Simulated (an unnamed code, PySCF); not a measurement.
Molecule: C3H8O (charge 0, singlet). 
Structure (B3LYP-D3(BJ)/def2-TZVP (unnamed code) minimum search):
```
C
H 1 1.0931
H 1 1.0931 2 106.71
C 1 1.5158 2 108.50 3 116.72
H 4 1.0982 1 109.76 2 -178.75
H 4 1.0982 5 107.60 1 119.40
O 4 1.4257 5 110.66 6 121.00
H 7 0.9622 4 108.88 5 -59.59
C 1 1.5259 2 110.31 3 -119.84
H 9 1.0907 1 111.06 2 58.82
H 9 1.0927 10 107.62 1 -122.12
H 9 1.0927 10 107.62 11 -115.77
```
Charge 0, spin multiplicity 1.


Quantity: enthalpy of formation at 298 K (from the atomisation energy, B3LYP-D3(BJ)/def2-TZVP harmonic zero-point and thermal terms from PySCF, and the atoms' enthalpies of formation in the G2/97 table; no spin-orbit terms, and no core term in the frozen-core levels), in kcal/mol. Correlated levels leave the core frozen unless marked. UHF or UKS for open shells. Spin-orbit coupling is left out. Non-relativistic. The coupled-cluster limit lacks core correlation, which all-electron functionals hold. Basis-set limits of correlation are two-point, X^-3; Hartree-Fock from the larger set. The bracket is a focal-point correction in the basis named.

Measured: -61.0 kcal/mol (CRC Handbook, as tabulated in the package chemicals); it holds spin-orbit and relativistic effects, and any other conformers, which these rows lack, and core correlation, which the frozen-core levels lack. This is an older compilation, not checked against later work.

Question: Rank these levels by their absolute error against the measured value, smallest first: B3LYP/def2-TZVPD (unnamed code); CCSD/STO-3G (unnamed code); MP2/cc-pVTZ (unnamed code); RI-MP2/CBS(aug-cc-pVTZ,aug-cc-pVQZ)+[CCSD(T)-MP2]/aug-cc-pVTZ (unnamed code).

Answer: RI-MP2/CBS(aug-cc-pVTZ,aug-cc-pVQZ)+[CCSD(T)-MP2]/aug-cc-pVTZ (-60.9 kcal/mol, error 0.1), CCSD/STO-3G (-65.5 kcal/mol, error -4.5), B3LYP/def2-TZVPD (-52.1 kcal/mol, error 8.9), MP2/cc-pVTZ (-45.9 kcal/mol, error 15.1)
